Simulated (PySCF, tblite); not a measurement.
# C₇H₆BFO₂: Lewis adducts, NMR shifts

Wanted: Lewis adducts, NMR shifts for C₇H₆BFO₂ (`OB1OCc2cccc(F)c21`).

Computed with tblite 0.8.0 and PySCF 2.14.0 and routines of our own; the level stands in each step. Atoms count from 0.

### 1 The system as given

17 atoms, charge 0, multiplicity 1; geometry from: start built from the parent or by distance geometry.

### 2 Optimising the geometry with GFN2-xTB

Job settings and geometry (Å):

```
{"job": {"kind": "relax", "xc": "GFN2-xTB", "basis": "xTB"}, "charge": 0, "multiplicity": 1}
O     -2.434800     2.110500     0.131600
B     -1.856100     0.810100    -0.184800
O     -2.415300    -0.440300     0.402600
C     -1.522300    -1.424100     0.196800
C     -0.161300    -0.852300     0.132500
C      1.101500    -1.414600     0.211000
C      2.207200    -0.580600     0.072000
C      2.100600     0.787700    -0.142800
C      0.820700     1.304400    -0.242300
F      0.609300     2.648900    -0.462600
C     -0.304700     0.497600    -0.114000
H     -2.264100     2.775400    -0.556600
H     -1.583100    -2.246200     1.010300
H     -1.721600    -1.872900    -0.807200
H      1.256100    -2.452800     0.399100
H      3.184000    -1.030200     0.181800
H      2.969800     1.403600    -0.247100
```

Run with:

```sh
> OMP_NUM_THREADS=1 python redox_run.py task.json out
```

The driver reads the jobs from task.json and runs them one after another.

What it wrote:

```text
step      E/eV     max force
  0    -875.64087    4.006
  1    -876.21819    2.599
  2    -876.46668    1.487
  3    -876.57561    1.107
  4    -876.67610    0.636
  5    -876.70737    0.656
  6    -876.75631    0.666
  7    -876.78327    0.412
  8    -876.80318    0.278
  9    -876.81546    0.374
 10    -876.82819    0.396
 11    -876.83940    0.286
 12    -876.84905    0.232
 13    -876.85583    0.227
 14    -876.86040    0.283
 15    -876.86587    0.254
 16    -876.87208    0.207
 17    -876.87959    0.181
 18    -876.88235    0.199
 19    -876.88572    0.184
 20    -876.88861    0.144
 21    -876.89183    0.150
 22    -876.89481    0.151
 23    -876.89779    0.125
 24    -876.90040    0.121
 25    -876.90225    0.102
 26    -876.90334    0.068
 27    -876.90406    0.061
 28    -876.90467    0.055
 29    -876.90520    0.051
 30    -876.90554    0.044
 31    -876.90576    0.037
 32    -876.90595    0.026
 33    -876.90609    0.028
 34    -876.90619    0.037
 35    -876.90630    0.038
 36    -876.90648    0.031
 37    -876.90673    0.037
 38    -876.90701    0.036
 39    -876.90727    0.039
 40    -876.90751    0.044
 41    -876.90774    0.040
 42    -876.90794    0.032
 43    -876.90807    0.025
 44    -876.90816    0.024
 45    -876.90825    0.026
 46    -876.90835    0.026
 47    -876.90845    0.022
 48    -876.90855    0.021
 49    -876.90864    0.024
 50    -876.90872    0.022
 51    -876.90877    0.015
 52    -876.90880    0.011
 53    -876.90881    0.010
```

Step by step: (not every step is listed)

```tsv
step	energy from step 0 (eV)	largest force (eV/Å)
0	0.0000	4.0065
1	-0.5773	2.5992
2	-0.8258	1.4869
3	-0.9347	1.1069
4	-1.0352	0.6363
5	-1.0665	0.6559
6	-1.1154	0.6655
7	-1.1424	0.4117
8	-1.1623	0.2777
12	-1.2082	0.2315
16	-1.2312	0.2070
20	-1.2477	0.1435
24	-1.2595	0.1206
28	-1.2638	0.0548
32	-1.2651	0.0263
36	-1.2656	0.0310
40	-1.2666	0.0437
44	-1.2673	0.0236
48	-1.2677	0.0211
49	-1.2678	0.0244
50	-1.2679	0.0222
51	-1.2679	0.0151
52	-1.2679	0.0114
53	-1.2679	0.0096
```

Close pairs (by a distance rule), those that changed most:

```tsv
bond	before (Å)	after (Å)	change (Å)
B1–O2	1.490	1.368	-0.123
O0–B1	1.458	1.341	-0.117
O2–C3	1.344	1.412	+0.067
C3–H12	1.158	1.096	-0.062
C3–C4	1.478	1.502	+0.024
C8–F9	1.379	1.355	-0.023
C3–H13	1.118	1.096	-0.021
C4–C10	1.380	1.397	+0.018
```

The next job starts from the end point, and lists it.

### 3 Harmonic vibrations with GFN2-xTB

Job settings and geometry (Å):

```
{"job": {"kind": "ir", "xc": "GFN2-xTB", "basis": "xTB"}, "charge": 0, "multiplicity": 1}
O     -2.598891     1.930649    -0.190690
B     -1.871243     0.810525    -0.068464
O     -2.464173    -0.411090     0.093417
C     -1.507806    -1.443714     0.203054
C     -0.153638    -0.803184     0.098279
C      1.094010    -1.395502     0.151875
C      2.215253    -0.588182     0.032709
C      2.095178     0.783332    -0.135893
C      0.832988     1.345808    -0.183524
F      0.711458     2.686241    -0.343689
C     -0.310072     0.575332    -0.069590
H     -2.095672     2.737140    -0.300017
H     -1.645220    -1.952831     1.164372
H     -1.678077    -2.170911    -0.599509
H      1.195138    -2.461906     0.284807
H      3.199735    -1.028962     0.072183
H      2.967036     1.411315    -0.229140
```

What it wrote:

```text
mode    cm-1     km/mol
  1      97.1      0.19
  2     170.1      3.52
  3     175.8      4.71
  4     223.6      0.54
  5     232.8      7.52
  6     337.0      6.08
  7     420.5     15.59
  8     439.8      2.05
  9     483.7      0.31
 10     519.9      1.22
 11     527.9      2.91
 12     535.8     90.13
 13     576.0     90.82
 14     612.1      9.97
 15     653.2      6.55
 16     684.3     44.95
 17     769.6      7.29
 18     799.0     23.69
 19     887.8      1.23
 20     908.7    150.59
 21     922.4      0.04
 22     959.5      0.54
 23     992.8     36.79
 24    1044.0    129.52
 25    1071.0     82.43
 26    1104.7     45.43
 27    1151.2      2.70
 28    1162.4    120.22
 29    1180.1     28.23
 30    1218.4     52.08
 31    1248.2     71.57
 32    1274.2     47.55
 33    1335.8     53.75
 34    1356.2    417.30
 35    1426.4     90.90
 36    1442.4     11.83
 37    1456.9     72.68
 38    1583.1     46.84
 39    1607.1     42.66
 40    2896.1     25.75
 41    2922.5     27.11
 42    3086.6      9.10
 43    3096.6     35.48
 44    3109.9     19.07
 45    3629.4     34.13
ZPE 313.019  H(298)-E 338.648  G(298)-E 224.724 kJ/mol  S 382.10 J/(mol K)
```

The strongest bands and the atoms that carry them (share of the mass-weighted mode):

```tsv
cm⁻¹	km/mol	atoms
536	90.1	H11 78 %
576	90.8	B1 42 %, C6 11 %
909	150.6	H11 58 %, O2 19 %
1044	129.5	C10 21 %, C5 16 %, C7 14 %, H11 12 %
1071	82.4	C3 36 %, O2 36 %
1162	120.2	H14 32 %, B1 23 %, C10 12 %
1356	417.3	B1 54 %, O0 13 %
1426	90.9	C4 20 %, C10 15 %, C5 15 %, C8 13 %
```

### 4 Relaxing the molecule at PBE0-D3(BJ)/ma-def2-SVP

Settings changed since step 3:

```diff
@@ -1,2 +1,2 @@
-{"job": {"kind": "ir", "xc": "GFN2-xTB", "basis": "xTB"}, "charge": 0, "multiplicity": 1}
+{"job": {"xc": "PBE0", "basis": "ma-def2-SVP", "d3": "d3bj", "grid": 1, "kind": "geom"}, "charge": 0, "multiplicity": 1}
 O     -2.598891     1.930649    -0.190690
```

What it wrote:

```text
step   0  E = -544.64392988  max force = 0.014595
step   1  E = -544.64520354  max force = 0.003154
step   2  E = -544.64522999  max force = 0.000426
step   3  E = -544.64523319  max force = 0.000567
step   4  E = -544.64523372  max force = 0.000061
optimisation converged
```

Run time: 2.1 min. Hardware: 1 thread of Arm Neoverse V1, shared host; peak memory 1 GiB.

Step by step:

```tsv
step	energy from step 0 (eV)	largest force component (eV/Å)
0	0.0000	0.7505
1	-0.0347	0.1622
2	-0.0354	0.0219
3	-0.0355	0.0292
4	-0.0355	0.0031
```

Distances of close pairs at the start and the end, largest changes first:

```tsv
bond	before (Å)	after (Å)	change (Å)
B1–C10	1.579	1.560	-0.019
C6–H15	1.079	1.093	+0.013
C5–H14	1.079	1.093	+0.013
C7–H16	1.079	1.091	+0.013
C8–F9	1.355	1.343	-0.013
C6–C7	1.387	1.399	+0.012
C4–C5	1.382	1.393	+0.011
O0–B1	1.341	1.351	+0.010
```

The end geometry stands in the next job.

```tsv
at the end point	value
point group (found at 0.08 Å tolerance)	Cs
rotational constants (GHz, main isotopes)	1.649, 1.148, 0.680
dipole moment (D)	3.41
```

### 5 Single point (C₇H₆BFO₂): wB97X-D3(BJ)/ma-def2-SVP

Geometry: PBE0-D3(BJ)/ma-def2-SVP.

Job settings and geometry (Å):

```
{"job": {"kind": "sp", "xc": "wB97X", "basis": "ma-def2-SVP", "d3": "d3bj", "grid": 2}, "charge": 0, "multiplicity": 1}
O     -2.585876     1.931907    -0.299217
B     -1.859668     0.806869    -0.120419
O     -2.473882    -0.405955     0.063259
C     -1.525932    -1.442755     0.215049
C     -0.165299    -0.805624     0.120728
C      1.092858    -1.398779     0.203556
C      2.217159    -0.580689     0.081782
C      2.096883     0.799301    -0.116761
C      0.825873     1.350308    -0.193740
F      0.694960     2.673140    -0.384107
C     -0.317766     0.572573    -0.079986
H     -2.038559     2.713446    -0.414901
H     -1.680758    -1.941006     1.187538
H     -1.681806    -2.198838    -0.573707
H      1.206669    -2.474250     0.358433
H      3.215497    -1.020711     0.142092
H      2.975007     1.440027    -0.211062
```

What it wrote:

```text
coarse grid: 15672 points
cycle   1  E = -545.1514624692  dE =  2.660e+00  |g| = 8.903e-01  |ddm| = 1.326e+01
cycle   2  E = -545.1719070728  dE = -2.044e-02  |g| = 9.189e-01  |ddm| = 4.370e+00
cycle   3  E = -545.3190698241  dE = -1.472e-01  |g| = 7.352e-02  |ddm| = 2.852e+00
cycle   4  E = -545.3202755672  dE = -1.206e-03  |g| = 3.561e-02  |ddm| = 3.964e-01
cycle   5  E = -545.3205804326  dE = -3.049e-04  |g| = 1.019e-02  |ddm| = 2.776e-01
cycle   6  E = -545.3206056327  dE = -2.520e-05  |g| = 2.593e-03  |ddm| = 4.446e-02
cycle   7  E = -545.3206079834  dE = -2.351e-06  |g| = 1.039e-03  |ddm| = 1.075e-02
final grid: 155920 points
cycle   8  E = -545.4081078997  dE = -3.483e-05  |g| = 6.457e-03  |ddm| = 1.948e-01
cycle   9  E = -545.4081077239  dE =  1.758e-07  |g| = 6.853e-03  |ddm| = 3.610e-02
cycle  10  E = -545.4081157142  dE = -7.990e-06  |g| = 3.032e-04  |ddm| = 1.604e-02
cycle  11  E = -545.4081157420  dE = -2.779e-08  |g| = 2.087e-04  |ddm| = 3.484e-03
cycle  12  E = -545.4081157537  dE = -1.168e-08  |g| = 5.375e-05  |ddm| = 7.849e-04
cycle  13  E = -545.4081157550  dE = -1.291e-09  |g| = 2.138e-05  |ddm| = 2.822e-04
converged SCF energy = -545.4081157550
```

Wall time 23 s (1 thread of Arm Neoverse V1, shared host); peak memory 1.1 GiB.

### 6 Geometry optimisation with GFN2-xTB

This step treats C₇H₇BFO₂−, `O[BH-]1OCc2cccc(F)c21`.

Job settings and geometry (Å):

```
{"job": {"kind": "relax", "xc": "GFN2-xTB", "basis": "xTB"}, "charge": -1, "multiplicity": 1}
O     -2.569600     1.925800    -0.304500
B     -1.870400     0.815500    -0.143400
O     -2.456400    -0.413600     0.066400
C     -1.528400    -1.428100     0.194400
C     -0.168500    -0.809500     0.132100
C      1.081900    -1.400500     0.194800
C      2.217600    -0.574900     0.070800
C      2.108300     0.808300    -0.111700
C      0.834900     1.343500    -0.195000
F      0.685600     2.670500    -0.378800
C     -0.324700     0.568600    -0.086900
H     -2.047000     2.706700    -0.415000
H     -1.691900    -1.938700     1.204100
H     -1.674400    -2.200800    -0.582600
H      1.199200    -2.457300     0.358900
H      3.209100    -1.018800     0.163100
H      2.976200     1.446200    -0.208100
H     -2.073700     0.899300     1.071300
```

What it wrote:

```text
step      E/eV     max force
  0    -892.68165    6.992
  1    -894.12070    4.078
  2    -894.97458    2.640
  3    -895.28741    1.499
  4    -895.46620    1.357
  5    -895.60016    0.799
  6    -895.63765    0.691
  7    -895.66509    0.681
  8    -895.68861    0.370
  9    -895.70036    0.226
 10    -895.70517    0.172
 11    -895.70897    0.178
 12    -895.71322    0.139
 13    -895.71672    0.139
 14    -895.71921    0.117
 15    -895.72158    0.138
 16    -895.72486    0.177
 17    -895.72912    0.176
 18    -895.73349    0.156
 19    -895.73698    0.142
 20    -895.73960    0.132
 21    -895.74212    0.135
 22    -895.74519    0.151
 23    -895.74848    0.134
 24    -895.75130    0.127
 25    -895.75366    0.123
 26    -895.75613    0.123
 27    -895.75934    0.164
 28    -895.76344    0.154
 29    -895.76772    0.145
 30    -895.77135    0.121
 31    -895.77429    0.122
 32    -895.77676    0.131
 33    -895.77866    0.127
 34    -895.77953    0.181
 35    -895.78092    0.088
 36    -895.78186    0.065
 37    -895.78312    0.067
 38    -895.78382    0.067
 39    -895.78466    0.067
 40    -895.78553    0.084
 41    -895.78641    0.070
 42    -895.78697    0.045
 43    -895.78736    0.046
 44    -895.78776    0.049
 45    -895.78823    0.063
 46    -895.78874    0.065
 47    -895.78923    0.052
 48    -895.78970    0.046
 49    -895.79017    0.068
 50    -895.79062    0.067
 51    -895.79106    0.055
 52    -895.79151    0.056
 53    -895.79210    0.074
 54    -895.79287    0.111
 55    -895.79384    0.127
 56    -895.79511    0.127
 57    -895.79686    0.153
 58    -895.79906    0.145
 59    -895.80159    0.196
 60    -895.80279    0.212
 61    -895.80412    0.150
 62    -895.80614    0.169
 63    -895.80718    0.134
 64    -895.80885    0.089
 65    -895.81126    0.105
 66    -895.81238    0.093
 67    -895.81338    0.070
 68    -895.81382    0.076
 69    -895.81439    0.103
 70    -895.81490    0.056
 71    -895.81557    0.057
 72    -895.81606    0.073
 73    -895.81680    0.068
 74    -895.81735    0.057
 75    -895.81784    0.063
 76    -895.81833    0.059
 77    -895.81893    0.070
 78    -895.81946    0.060
 79    -895.81977    0.036
 80    -895.81993    0.030
 81    -895.82006    0.041
 82    -895.82018    0.043
 83    -895.82030    0.041
 84    -895.82039    0.035
 85    -895.82049    0.036
 86    -895.82064    0.041
 87    -895.82079    0.038
 88    -895.82090    0.028
 89    -895.82096    0.018
 90    -895.82100    0.011
 91    -895.82102    0.007
```

The steps of the relaxation: (not every step is listed)

```tsv
step	energy from step 0 (eV)	largest force (eV/Å)
0	0.0000	6.9918
1	-1.4391	4.0776
2	-2.2929	2.6402
3	-2.6058	1.4986
4	-2.7845	1.3568
5	-2.9185	0.7987
6	-2.9560	0.6907
7	-2.9834	0.6812
8	-3.0070	0.3697
15	-3.0399	0.1381
22	-3.0635	0.1508
29	-3.0861	0.1446
36	-3.1002	0.0650
43	-3.1057	0.0461
50	-3.1090	0.0671
57	-3.1152	0.1534
64	-3.1272	0.0892
71	-3.1339	0.0566
78	-3.1378	0.0598
85	-3.1388	0.0360
86	-3.1390	0.0407
87	-3.1391	0.0377
88	-3.1393	0.0281
89	-3.1393	0.0181
90	-3.1394	0.0110
91	-3.1394	0.0073
```

Close pairs (by a distance rule), those that changed most:

```tsv
bond	before (Å)	after (Å)	change (Å)
O0–B1	1.322	1.494	+0.172
B1–O2	1.378	1.506	+0.129
B1–C10	1.566	1.648	+0.082
C3–H12	1.143	1.107	-0.036
C8–F9	1.348	1.374	+0.026
C5–C6	1.410	1.388	-0.022
C8–C10	1.399	1.379	-0.020
B1–H17	1.234	1.217	-0.018
```

The next job starts from the end point, and lists it.

### 7 Vibrational analysis with GFN2-xTB

Job settings and geometry (Å):

```
{"job": {"kind": "ir", "xc": "GFN2-xTB", "basis": "xTB"}, "charge": -1, "multiplicity": 1}
O     -2.434518     1.390774    -0.994387
B     -1.928189     0.922099     0.330742
O     -2.441890    -0.459490     0.641755
C     -1.509199    -1.420579     0.293873
C     -0.162351    -0.762074     0.175713
C      1.065102    -1.379375     0.025917
C      2.205396    -0.595367    -0.076459
C      2.102728     0.784434    -0.034793
C      0.849276     1.360462     0.107998
F      0.806255     2.733978     0.134019
C     -0.310406     0.624133     0.224524
H     -2.129677     2.290738    -1.098352
H     -1.500549    -2.221356     1.058260
H     -1.762804    -1.901347    -0.676012
H      1.141639    -2.460100    -0.008951
H      3.178598    -1.058126    -0.189877
H      2.980505     1.412614    -0.112776
H     -2.242269     1.680925     1.228773
```

What it wrote:

```text
mode    cm-1     km/mol
  1      66.1      2.27
  2      98.5      4.74
  3     153.6      7.99
  4     202.0     25.14
  5     219.2     88.51
  6     224.1      6.33
  7     322.6      8.88
  8     375.0      3.04
  9     441.6      2.12
 10     454.8      1.71
 11     500.7      2.57
 12     512.1      2.32
 13     541.0     10.31
 14     594.2      6.99
 15     657.1      2.78
 16     718.6     58.71
 17     743.0     21.94
 18     765.9     29.51
 19     783.8     28.16
 20     813.5    215.26
 21     868.7      0.58
 22     900.3      0.90
 23     958.0    126.27
 24     975.2     10.32
 25     994.9     35.45
 26    1031.5    220.44
 27    1051.7     11.56
 28    1088.6    230.62
 29    1118.0     50.04
 30    1126.8     22.26
 31    1177.9      5.80
 32    1190.0      3.45
 33    1201.4     84.52
 34    1241.8     13.60
 35    1290.5     22.60
 36    1344.7     18.49
 37    1428.5      2.47
 38    1442.0     43.45
 39    1477.5     13.22
 40    1580.0     57.13
 41    1591.0      6.68
 42    2182.8    547.76
 43    2675.9    165.97
 44    2770.9    175.35
 45    3017.7     40.71
 46    3032.4    154.19
 47    3053.5    122.71
 48    3665.1      5.53
ZPE 326.969  H(298)-E 355.020  G(298)-E 236.245 kJ/mol  S 398.37 J/(mol K)
```

Which atoms move in the most intense modes:

```tsv
cm⁻¹	km/mol	atoms
814	215.3	B1 61 %, O0 30 %
958	126.3	H17 22 %, C3 13 %, C10 13 %, C8 11 %
1032	220.4	H11 36 %, H17 35 %, B1 12 %
1089	230.6	H17 28 %, C3 22 %, O2 22 %, B1 11 %
2183	547.8	H17 94 %
2676	166.0	H13 79 %, H12 13 %
2771	175.3	H12 81 %, H13 15 %
3032	154.2	H15 48 %, H14 33 %, H16 12 %
```

### 8 Relaxing the molecule at PBE0-D3(BJ)/ma-def2-SVP

This step treats C7H7BFO2−, `O[BH-]1OCc2cccc(F)c21`.

Settings changed since step 7:

```diff
@@ -1,2 +1,2 @@
-{"job": {"kind": "ir", "xc": "GFN2-xTB", "basis": "xTB"}, "charge": -1, "multiplicity": 1}
+{"job": {"xc": "PBE0", "basis": "ma-def2-SVP", "d3": "d3bj", "grid": 1, "kind": "geom"}, "charge": -1, "multiplicity": 1}
 O     -2.434518     1.390774    -0.994387
```

What it wrote:

```text
step   0  E = -545.24779420  max force = 0.011334
step   1  E = -545.24980398  max force = 0.003967
step   2  E = -545.24989850  max force = 0.001214
step   3  E = -545.24999540  max force = 0.002136
step   4  E = -545.25008318  max force = 0.000646
step   5  E = -545.25028550  max force = 0.001843
step   6  E = -545.24633260  max force = 0.019000
step   7  E = -545.25047546  max force = 0.006537
step   8  E = -545.25091122  max force = 0.005015
step   9  E = -545.25066569  max force = 0.004940
step  10  E = -545.25121030  max force = 0.005512
step  11  E = -545.25135836  max force = 0.002401
step  12  E = -545.25151083  max force = 0.000611
step  13  E = -545.25151313  max force = 0.000735
step  14  E = -545.25151925  max force = 0.000601
step  15  E = -545.25152322  max force = 0.000127
optimisation converged
```

Wall time 7.8 min (1 thread of Arm Neoverse V1, shared host); peak memory 1.1 GiB.

The steps of the relaxation: (the energy doesn't fall at every step)

```tsv
step	energy from step 0 (eV)	largest force component (eV/Å)
0	0.0000	0.5828
1	-0.0547	0.2040
2	-0.0573	0.0624
3	-0.0599	0.1098
4	-0.0623	0.0332
5	-0.0678	0.0948
6	0.0398	0.9770
7	-0.0730	0.3361
8	-0.0848	0.2579
9	-0.0781	0.2540
10	-0.0930	0.2834
11	-0.0970	0.1235
12	-0.1011	0.0314
13	-0.1012	0.0378
14	-0.1014	0.0309
15	-0.1015	0.0065
```

Close pairs (by a distance rule), those that changed most:

```tsv
bond	before (Å)	after (Å)	change (Å)
B1–H17	1.217	1.248	+0.031
O0–B1	1.494	1.472	-0.022
C8–F9	1.374	1.354	-0.021
B1–C10	1.648	1.634	-0.014
C4–C5	1.382	1.396	+0.014
C6–C7	1.384	1.397	+0.013
C5–H14	1.084	1.095	+0.011
C6–H15	1.084	1.094	+0.011
```

The next job starts from the end point, and lists it.

```tsv
at the end point	value
point group (found at 0.08 Å tolerance)	C1
rotational constants (GHz, main isotopes)	1.634, 1.085, 0.700
```

### 9 Single point (C7H7BFO2−): wB97X-D3(BJ)/ma-def2-SVP

Geometry: PBE0-D3(BJ)/ma-def2-SVP.

Job settings and geometry (Å):

```
{"job": {"kind": "sp", "xc": "wB97X", "basis": "ma-def2-SVP", "d3": "d3bj", "grid": 2}, "charge": -1, "multiplicity": 1}
O     -2.660965     1.173771    -0.496693
B     -1.798646     0.912955     0.667692
O     -2.071571    -0.430716     1.307509
C     -1.210399    -1.409004     0.851959
C     -0.009061    -0.715714     0.251682
C      1.196682    -1.291024    -0.152679
C      2.192991    -0.466664    -0.681565
C      1.970796     0.907344    -0.803471
C      0.743236     1.430433    -0.396319
F      0.574406     2.765576    -0.541490
C     -0.272521     0.656768     0.141518
H     -3.525996     1.427018    -0.170893
H     -0.904083    -2.087957     1.677892
H     -1.676936    -2.063332     0.076031
H      1.367180    -2.368465    -0.053826
H      3.152196    -0.889049    -0.996517
H      2.734090     1.575014    -1.210876
H     -1.929125     1.791609     1.544538
```

What it wrote:

```text
coarse grid: 16288 points
cycle   1  E = -545.7126498663  dE =  2.330e+00  |g| = 1.002e+00  |ddm| = 1.151e+01
cycle   2  E = -545.7170807095  dE = -4.431e-03  |g| = 1.096e+00  |ddm| = 1.618e+01
cycle   3  E = -545.9357490502  dE = -2.187e-01  |g| = 6.749e-02  |ddm| = 1.133e+01
cycle   4  E = -545.9369395013  dE = -1.190e-03  |g| = 3.116e-02  |ddm| = 4.739e-01
cycle   5  E = -545.9371914759  dE = -2.520e-04  |g| = 1.083e-02  |ddm| = 4.105e-01
cycle   6  E = -545.9372204957  dE = -2.902e-05  |g| = 3.101e-03  |ddm| = 5.276e-02
cycle   7  E = -545.9372236343  dE = -3.139e-06  |g| = 1.196e-03  |ddm| = 2.050e-02
final grid: 161288 points
cycle   8  E = -546.0242184005  dE = -3.724e-05  |g| = 6.340e-03  |ddm| = 2.162e-01
cycle   9  E = -546.0242185447  dE = -1.442e-07  |g| = 6.585e-03  |ddm| = 8.522e-02
cycle  10  E = -546.0242259954  dE = -7.451e-06  |g| = 3.634e-04  |ddm| = 4.086e-02
cycle  11  E = -546.0242260424  dE = -4.696e-08  |g| = 1.848e-04  |ddm| = 4.307e-03
cycle  12  E = -546.0242260549  dE = -1.248e-08  |g| = 5.554e-05  |ddm| = 1.139e-03
cycle  13  E = -546.0242260566  dE = -1.719e-09  |g| = 3.194e-05  |ddm| = 3.741e-04
converged SCF energy = -546.0242260566
```

Run time: 24 s. Hardware: 1 thread of Arm Neoverse V1, shared host; peak memory 1.1 GiB.

(Part 1 of 4 ends here.)
